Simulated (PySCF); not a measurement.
## tetrahydrothiophene: 4 charge schemes on one density

Species: tetrahydrothiophene, C₄H₈S.
Structure used (PBE0-D3(BJ)/def2-SVP), in Å, numbered top down from 1:
```xyz
13
C4H8S angstrom
C      0.5556   -0.8483   -0.2373
C     -0.8641   -0.5377    0.2188
C     -1.1526    0.8934   -0.2154
S      0.4069    1.8255    0.0225
C      1.4214    0.3139    0.2312
H      0.9232   -1.8077    0.1602
H      0.5852   -0.9131   -1.3379
H     -1.6023   -1.2400   -0.2000
H     -0.9243   -0.6111    1.3176
H     -1.4446    0.9390   -1.2764
H     -1.9486    1.3646    0.3790
H      1.6974    0.2054    1.2919
H      2.3463    0.4170   -0.3543
```

Density: PBE0/pcSseg-1 (PySCF); schemes: Mulliken, IAO, Hirshfeld and ESP-fitted. The structure is a single PBE0-D3(BJ)/def2-SVP conformer in the gas phase; no vibrational or solvent corrections.

**Question.** Atoms with like bonding are taken together and averaged. Which atoms carry the lowest charge in the Mulliken, IAO, Hirshfeld and ESP-fitted schemes?

**Answer.** The schemes don't all agree: Mulliken C3/C5 (-0.316); IAO C3/C5 (-0.334); Hirshfeld C3/C5 (-0.073); ESP-fitted S4 (-0.268).

**Question.** For which atoms does the sign change between the 4 schemes (beyond +0.03 e in one, beyond −0.03 e in another)?

**Answer.** For none.

**Question.** Tabulate the Mulliken, IAO, Hirshfeld and ESP-fitted charges.

**Answer.** In e; atoms taken as equivalent share a row and are averaged (×n: the atom named and its like, n in all):

```csv
atom,environment,Mulliken,IAO,Hirshfeld,ESP-fitted
C1/C2,ring CH2 carbon,-0.237,-0.252,-0.069,-0.132
C3/C5,sp3 carbon bound to sulfur,-0.316,-0.334,-0.073,-0.079
S4,sulfide sulfur,-0.043,+0.029,-0.039,-0.268
H6/H7/H8/H9,methylene hydrogen,+0.131,+0.138,+0.042,+0.076
H10/H11/H12/H13,methylene hydrogen,+0.156,+0.148,+0.039,+0.097
```

Mean size of the charges over all atoms: IAO 0.180 e, Mulliken 0.177 e, ESP-fitted 0.106 e, Hirshfeld 0.050 e. Each set sums to the total charge, 0, to within 0.001 e. The ESP scheme fits charges at the nuclei, held to the total charge, to the electrostatic potential on points at 1.4 to 2.0 times the van der Waals radii.

Some averages cover members that differ in this geometry: H6/H7/H8/H9, ESP-fitted +0.062 to +0.091 e.

**Question.** Sum the charges by element, for elements with more than one atom.

**Answer.** 
```json
{"element": "C", "atoms": "4", "Mulliken": "-1.105", "IAO": "-1.173", "Hirshfeld": "-0.283", "ESP-fitted": "-0.422"}
{"element": "H", "atoms": "8", "Mulliken": "+1.148", "IAO": "+1.145", "Hirshfeld": "+0.322", "ESP-fitted": "+0.690"}
```

**Question.** How many electrons does the Hirshfeld scheme count on S4?

**Answer.** Z − q = 16 − (-0.039) = 16.039.

Cost: the PBE0/pcSseg-1 NMR shielding run behind this (13 atoms in its input) took 9.8 s (wall time) on one thread (processor not recorded).
